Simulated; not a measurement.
in.yaml

```yaml
crystal:
  periodic: [false, false, false]
  atoms:
    - {symbol: B, position_ang: [0.000000, 0.149754, 1.390083]}
    - {symbol: C, position_ang: [0.000000, -0.214584, -1.036073]}
    - {symbol: H, position_ang: [0.000000, 0.950767, -2.563872]}
basis:
  gaussian: {orbitals: 6-31G}
magnetization: {spin_polarized: true, initial_magnetization: 0}
hamiltonian: {xc: hf}
scf: {lower_state_search: off}
output: {orbitals: {seedname: orbitals}}
```

```sh
$ dft run in.yaml --threads 1 --pin off --events-out ev --progress --plain --max-ram 2393MiB
```

Output:

```
these checks for a lower state are left out or cut short: stability, starts, cluster_reference, orbital_swaps, neighbouring_geometries, increment
285 factors; integrals over basis functions are off by at most 1.4e-4 eV
mean field evaluation 1: about -1703.4171 eV, gradient 7.0e0 eV
mean field evaluation 2: about -1703.4174 eV, gradient 7.0e0 eV
mean field evaluation 4: about -1704.2259 eV, gradient 1.2e0 eV
mean field evaluation 8: about -1704.2490 eV, gradient 3.7e-3 eV
mean field -1704.24900293 eV, -62.6299956762 hartree, gradient 4.8e-6 eV, S^2 0.000000; 0 other end points of the search recorded, 0 dependent functions left out
reference -1704.24900293 eV, -62.6299956762 hartree; 6, 6 occupied and 14, 14 virtual orbitals, 285 factors
Total energy: -1704.24900293 eV, -62.6299956762 hartree
Checks for a lower state left out: stability, starts, cluster_reference, orbital_swaps, neighbouring_geometries, increment
```

Ran on 1 thread of INTEL XEON PLATINUM 8581C, shared host: 0.12 s wall, 0.19 GiB peak host memory.

Hardware: one thread of Intel Xeon Platinum 8581C. The machine was shared with other jobs. The program was a development build.
